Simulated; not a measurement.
Input:

Input:
```yaml
crystal:
  periodic: [false, false, false]
  atoms:
    - {symbol: P, position_ang: [0.00056199, 0.07657355, 0.08927023]}
    - {symbol: H, position_ang: [1.02683735, -0.58960829, -0.66288796]}
    - {symbol: H, position_ang: [-1.03526727, -0.55899489, -0.67616545]}
basis:
  gaussian:
    orbitals: STO-3G
hamiltonian:
  xc: {name: PBE0}
total_charge: -1
```

### Question
What final total energy does it print?

### Answer
-338.30105 Eh (PBE0/STO-3G). The basis has 11 functions.
